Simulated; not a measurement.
Computed with an electronic-structure code.

A structure relaxed at PBE0-D4/def2-TZVP, charge 0, multiplicity 1:

```xyz
12

C     1.2303   -1.1341    1.1829
N     1.0990   -0.4265    0.1516
C    -0.2113   -0.1469   -0.3442
C    -0.4946    1.3370   -0.2716
O    -0.2562   -0.6593   -1.6192
F    -1.2135   -0.7828    0.4036
H     2.2375   -1.3281    1.5488
H     0.3912   -1.5670    1.7319
H    -1.4868    1.5415   -0.6799
H     0.2573    1.8759   -0.8460
H    -0.4674    1.6745    0.7643
H    -1.0854   -0.3842   -2.0222
```

(1) Give its formula and SMILES.

(2) Summarise the bond lengths by kind.

Results:

(1) C3H6FNO, `C=NC(C)(O)F`.

(2) 2 × C–N 1.258 to 1.429 Å; 5 × C–H 1.089 to 1.092 Å; 1 × C–C 1.512 Å; 1 × C–O 1.375 Å; 1 × C–F 1.403 Å; 1 × H–O 0.962 Å.

Wall times of runs on this molecule (12 atoms): PBE0-D4/def2-TZVP relaxation, 34 s; PBE0-D4/def2-TZVP vibrational analysis, 2.4 min. They ran on 4 threads (processor not recorded). The program was a development build.
